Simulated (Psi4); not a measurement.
Pair of molecules, SMILES C=C with SMILES C#C, pulled apart as rigid monomers along the line of their centres of mass from the B3LYP-D3(BJ)/def2-TZVP minimum (SMILES order as in the coordinates).
Starting geometry (charge 0, multiplicity 1):
```xyz
10

C     -0.717    -0.188    -0.118
C      0.604    -0.087    -0.162
H     -1.357     0.685    -0.164
H     -1.213    -1.148    -0.036
H      1.243    -0.960    -0.117
H      1.099     0.873    -0.245
C      0.064     0.157     3.616
C      0.107     0.255     4.808
H      0.027     0.069     2.555
H      0.145     0.343     5.867
```

All values below come from SAPT0/jun-cc-pV(D+d)Z (Psi4).

```csv
C2···H9 (Å),electrostatics (kJ/mol),exchange (kJ/mol),induction (kJ/mol),dispersion (kJ/mol),total
2.51,-15.3,25.4,-5.3,-7.6,-2.8
2.78,-9.4,11.1,-2.6,-4.7,-5.6
3.19,-5.1,3.2,[?],-2.4,-5.3
3.87,-2.3,0.4,-0.2,-0.9,-3.0
4.97,-0.8,0.0,0.0,[?],-1.1
```

Problem. What belongs in the gaps?

Solution. 
- 4.97, dispersion (kJ/mol): -0.2
- 3.19, induction (kJ/mol): -0.9
